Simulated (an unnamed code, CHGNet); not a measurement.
Elastic constant C44 (GPa) of 23 elemental solids other than molecular ones, computed with the machine-learned potential CHGNet 0.3.0 (trained on PBE and PBE+U data) and with r²SCAN (unnamed code, PAW). The set holds measured phases with no doubt noted on the run or the magnetic state but for the caveats below. 5 more of the class have both values but aren't in it, for one of these reasons: built or high-temperature cells, doubts on the run or the magnetic state, unlike cells, values of zero, layered or molecular crystals. Solids without a value at one level (not run, failed, or a magnetic order lost), or held back for tests, aren't counted.

All rows, in order of the shift (worked out from unrounded values):

| solid | CHGNet 0.3.0 | r²SCAN | shift (%) |
|---|---|---|---|
| bcc Rb | 2.53 | 1.87 | -26 |
| bcc K | 3.59 | 2.68 | -25 |
| bcc Li | 10.7 | 11.3 | +5.7 |
| fcc Sr | 8.14 | 8.93 | +9.7 |
| bcc Ba | 7.68 | 9.36 | +22 |
| fcc Pt | 46.4 | 58.7 | +27 |
| fcc Pd | 47.0 | 60.1 | +28 |
| fcc Ca | 9.90 | 17.4 | +75 |
| fcc Cu | 53.1 | 93.7 | +76 |
| diamond | 332 | 587 | +77 |
| diamond-structure Si | 41.7 | 81.4 | +95 |
| hcp Tl | 3.31 | 7.18 | +117 |
| fcc Ag | 20.6 | 45.7 | +122 |
| fcc Rh | 84.2 | 197 | +134 |
| fcc Ir | 93.5 | 277 | +196 |
| hcp Mg | 7.34 | 22.2 | +203 |
| hcp Zn | 14.1 | 43.6 | +209 |
| hcp Y | 7.51 | 23.3 | +210 |
| fcc Au | 8.88 | 31.7 | +257 |
| hcp Zr | 8.01 | 34.4 | +330 |
| fcc Pb | 3.44 | 17.1 | +395 |
| fcc Al | 6.68 | 40.4 | +504 |
| hcp Os | 45.6 | 276 | +506 |

The shift from CHGNet 0.3.0 to r²SCAN has a median of +117 %, and eight in ten lie between +6.5 % and +382 %; r²SCAN is the larger in 21 of 23. Each level is at its own cell, so the shift holds the change of volume too.

The unnamed code's runs of these crystals have no spin polarisation. A magnetic state wasn't tried for fcc Pd, fcc Pt, hcp Y, fcc Rh with meta-GGA or hybrid levels, which favour moments.

Spin–orbit coupling is left out, also for the solids with elements from indium on (fcc Pt, hcp Os, bcc Ba, hcp Tl, fcc Ir, fcc Pb, fcc Au); its size isn't shown.

Each level is taken at its own relaxed cell. The unnamed code's density-functional and Hartree–Fock values are scalar-relativistic unless marked +SOC, with PAW data made under PBE.
